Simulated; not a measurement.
The input, for the program:

```yaml
crystal:
  periodic: [false, false, false]
  atoms:
    - {symbol: B, position_ang: [-0.120252, 0.000009, 0.082093]}
    - {symbol: H, position_ang: [0.306058, 0.539088, -0.998846]}
    - {symbol: H, position_ang: [0.677770, -0.000053, 1.117182]}
    - {symbol: H, position_ang: [0.305975, -0.539133, -0.998847]}
basis:
  gaussian: {orbitals: "6-31G*"}
magnetization: {spin_polarized: false, initial_magnetization: 2}
correlation: {method: ccsdt, electrons: outside_noble_gas}
accuracy: high
```

```sh
$ dft run in.yaml --threads 1 --pin off --events-out ev --progress --plain --max-ram 2393MiB
```

Output:

```
417 factors; integrals over basis functions are off by at most 2.5e-9 eV
mean field evaluation 1: about -713.1590 eV, gradient 1.0e1 eV
mean field evaluation 2: about -713.1605 eV, gradient 1.0e1 eV
mean field evaluation 4: about -714.0620 eV, gradient 4.7e-1 eV
mean field evaluation 8: about -714.0644 eV, gradient 5.5e-4 eV
mean field evaluation 16: about -714.0614 eV, gradient 1.0e-1 eV
mean field -714.06436182 eV, -26.2413812868 hartree, gradient 3.5e-8 eV, S^2 2.000000; 0 other end points of the search recorded, 0 dependent functions left out
1 core orbitals not correlated: weight in the atoms' cores, before any rotation towards them, 1.000 or more for the frozen orbitals, at most 0.000 for the correlated occupied ones
reference -714.06436182 eV, -26.2413812868 hartree; 4, 2 occupied and 16, 18 virtual orbitals, 417 factors
second order -1.86904755 eV of doubles, -0.02853110 eV of singles
cycle   1  -2.26803147 eV  change   -3.7e-1 eV  update   5.0e-2
cycle   2  -2.46753895 eV  change   -2.0e-1 eV  update   2.1e-2
cycle   3  -2.48846629 eV  change   -2.1e-2 eV  update   6.1e-3
cycle   4  -2.49010981 eV  change   -1.6e-3 eV  update   2.3e-3
cycle   5  -2.48926622 eV  change    8.4e-4 eV  update   8.3e-4
cycle   6  -2.48967723 eV  change   -4.1e-4 eV  update   2.8e-4
cycle   7  -2.48980747 eV  change   -1.3e-4 eV  update   9.5e-5
cycle   8  -2.48973594 eV  change    7.2e-5 eV  update   3.2e-5
cycle   9  -2.48973258 eV  change    3.4e-6 eV  update   1.2e-5
cycle  10  -2.48974110 eV  change   -8.5e-6 eV  update   5.2e-6
cycle  11  -2.48973909 eV  change    2.0e-6 eV  update   1.9e-6
cycle  12  -2.48973883 eV  change    2.5e-7 eV  update   7.5e-7
cycle  13  -2.48973842 eV  change    4.2e-7 eV  update   2.8e-7
cycle  14  -2.48973868 eV  change   -2.7e-7 eV  update   9.3e-8
cycle  15  -2.48973871 eV  change   -2.0e-8 eV  update   3.2e-8
cycle  16  -2.48973871 eV  change   -8.5e-9 eV  update   1.6e-8
cycle  17  -2.48973872 eV  change   -6.1e-9 eV  update   1.5e-8
cycle  18  -2.48973872 eV  change   -5.2e-9 eV  update   6.3e-9
cycle  19  -2.48973872 eV  change    1.1e-9 eV  update   2.3e-9
cycle  20  -2.48973872 eV  change    1.3e-9 eV  update  9.6e-10
cycle  21  -2.48973872 eV  change  -1.0e-10 eV  update  3.2e-10
Total energy: -716.55410054 eV, -26.3328774972 hartree
```

Ran on 1 thread of Arm Neoverse V2, shared host: 0.9 s wall, 0.08 GiB peak host memory.
